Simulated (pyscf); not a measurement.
HO–BH–OH + CH₄ -> H₂O + H₃C–BH–OH, a four-centre exchange (singlet surface; B–O, C–H broken, H–O, B–C formed). Optimised with ωB97X-D3(BJ)/def2-SVP in PySCF. MP2 and CC: frozen core, UHF for open shells. ΔMP2 is the change of the MP2 total energy from the triple- to the quadruple-zeta basis. Energies in eV from the separated reactants.

Small-basis levels: PySCF, no dispersion term, spherical d functions. AM1 to PM7: differences of heats of formation from MOPAC, which are fitted to 298 K values and so differ in kind from electronic energies by zero-point and thermal terms. GFN2-xTB: tblite. Cost: rough CPU time at the saddle relative to B3LYP/6-31G*, from one job on a shared machine.

```
level                             barrier  reaction energy        cost
--------------------------------  -------  ---------------  ----------
HF/STO-3G                            4.30            +1.95        0.04
HF/3-21G                             3.65            +1.99        0.05
HF/6-31G*                             ___            +1.78        0.08
SVWN5/6-31G*                          ___            +1.80         1.0
GFN2-xTB                             3.00            +1.62           –
AM1                                  3.31            +1.14           –
PM6                                  2.28            +1.13           –
CCSD(T)/def2-TZVPP + ΔMP2(QZVPP)      ___            +1.40           –
```

Task: What belongs in the gaps?

Result: 
- HF/6-31G*, barrier: 4.00
- SVWN5/6-31G*, barrier: 2.11
- CCSD(T)/def2-TZVPP + ΔMP2(QZVPP), barrier: 2.87

Against the last row the barrier runs from -0.76 (SVWN5/6-31G*) to +1.43 eV (HF/STO-3G); GFN2-xTB happens to lie closest here (0.13 eV apart). CCSD(T)/def2-TZVPP + ΔMP2(QZVPP) has limits of its own. On the product side the descent ends in a complex (not fully relaxed), 0.25 eV under the separated species and 1.62 eV under the saddle at ωB97X-D3(BJ)/def2-TZVP. The products may also form a dative adduct at H₃C–BH–OH; it and routes through it were not searched. One saddle was located; it need not be the lowest between these sides. The CCSD(T) − MP2 part came from the unnamed code, without density fitting, on the same reference.
